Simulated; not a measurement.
C₅H₁₂N, a doped cluster cut from the lattice of diamond (N on a surface site), relaxed as a doublet with UKS r2SCAN-D4/def2-SVP, starting from the GFN2-xTB geometry. Force threshold 0.02 eV/Å.

Start:

```xyz
18

C     1.004    0.217   -0.970
C     0.368    0.199    1.514
C    -1.004   -1.292   -0.805
C    -0.358   -0.188   -1.544
N    -1.041   -0.090    1.338
C     0.916    1.004    0.337
H     1.526    0.837   -1.704
H     1.604   -0.681   -0.809
H     0.570    0.756    2.447
H     0.895   -0.757    1.577
H    -2.065   -1.430   -0.877
H    -0.413   -2.128   -0.482
H    -1.019    0.683   -1.564
H    -0.196   -0.478   -2.598
H    -1.584    0.761    1.253
H    -1.409   -0.648    2.098
H     0.287    1.885    0.187
H     1.918    1.351    0.602
```

```json
{"step": "1", "energy (eV)": "-6859.6337", "largest force component (eV/Å)": "0.733", "SCF passes": "19"}
{"step": "2", "energy (eV)": "-6859.8299", "largest force component (eV/Å)": "0.257", "SCF passes": "24"}
{"step": "3", "energy (eV)": "-6859.8530", "largest force component (eV/Å)": "0.159", "SCF passes": "21"}
{"step": "4", "energy (eV)": "-6859.8536", "largest force component (eV/Å)": "0.468", "SCF passes": "20"}
{"step": "5", "energy (eV)": "-6859.8635", "largest force component (eV/Å)": "0.085", "SCF passes": "20"}
{"step": "6", "energy (eV)": "-6859.8697", "largest force component (eV/Å)": "0.022", "SCF passes": "19"}
{"step": "7 (rejected)", "energy (eV)": "-6859.8632", "largest force component (eV/Å)": "0.653", "SCF passes": "23"}
{"step": "8", "energy (eV)": "-6859.8720", "largest force component (eV/Å)": "0.108", "SCF passes": "19"}
{"step": "9", "energy (eV)": "-6859.8755", "largest force component (eV/Å)": "0.201", "SCF passes": "20"}
{"step": "10", "energy (eV)": "-6859.8773", "largest force component (eV/Å)": "0.107", "SCF passes": "21"}
{"step": "11", "energy (eV)": "-6859.8785", "largest force component (eV/Å)": "0.103", "SCF passes": "20"}
{"step": "12", "energy (eV)": "-6859.8795", "largest force component (eV/Å)": "0.092", "SCF passes": "20"}
{"step": "13 (rejected)", "energy (eV)": "-6859.8690", "largest force component (eV/Å)": "0.734", "SCF passes": "23"}
{"step": "14 (rejected)", "energy (eV)": "-6859.8759", "largest force component (eV/Å)": "0.175", "SCF passes": "20"}
{"step": "15", "energy (eV)": "-6859.8808", "largest force component (eV/Å)": "0.009", "SCF passes": "20"}
{"step": "16", "energy (eV)": "-6859.8810", "largest force component (eV/Å)": "0.173", "SCF passes": "19"}
{"step": "17", "energy (eV)": "-6859.8824", "largest force component (eV/Å)": "0.085", "SCF passes": "21"}
{"step": "18", "energy (eV)": "-6859.8851", "largest force component (eV/Å)": "0.107", "SCF passes": "20"}
{"step": "19", "energy (eV)": "-6859.8868", "largest force component (eV/Å)": "0.136", "SCF passes": "20"}
{"step": "20 (rejected)", "energy (eV)": "-6859.8857", "largest force component (eV/Å)": "0.432", "SCF passes": "20"}
{"step": "21", "energy (eV)": "-6859.8874", "largest force component (eV/Å)": "0.098", "SCF passes": "20"}
{"step": "22", "energy (eV)": "-6859.8899", "largest force component (eV/Å)": "0.014", "SCF passes": "19"}
{"step": "23 (rejected)", "energy (eV)": "-6859.8880", "largest force component (eV/Å)": "0.387", "SCF passes": "19"}
{"step": "24", "energy (eV)": "-6859.8906", "largest force component (eV/Å)": "0.107", "SCF passes": "20"}
{"step": "25", "energy (eV)": "-6859.8910", "largest force component (eV/Å)": "0.075", "SCF passes": "20"}
{"step": "26", "energy (eV)": "-6859.8912", "largest force component (eV/Å)": "0.013", "SCF passes": "20"}
{"step": "27", "energy (eV)": "-6859.8913", "largest force component (eV/Å)": "0.012", "SCF passes": "21"}
```

Force components are those of the run's own axes.

End:

```xyz
18

C     0.988    0.246   -0.987
C     0.229    0.193    1.511
C    -0.801   -1.582   -1.041
C    -0.343   -0.274   -1.584
N    -1.225    0.293    1.433
C     0.900    0.957    0.366
H     1.445    0.949   -1.705
H     1.694   -0.602   -0.907
H     0.646    0.563    2.474
H     0.505   -0.876    1.448
H    -1.558   -1.625   -0.256
H    -0.293   -2.506   -1.340
H    -1.123    0.492   -1.432
H    -0.193   -0.369   -2.677
H    -1.509    1.259    1.607
H    -1.657   -0.261    2.173
H     0.370    1.921    0.242
H     1.926    1.222    0.676
```

By distances, no bond broke or formed. The bond that changes most is C3–H12, from 1.07 to 1.10 Å (atoms count from 1).

The force fell under the threshold at step 15, but the optimiser went on and released 0.011 eV more. No frequencies were taken in this run, so the end may be a saddle point.

Hardware: 4 threads of Intel Xeon 6975P-C on a shared host. Wall time 43 s.
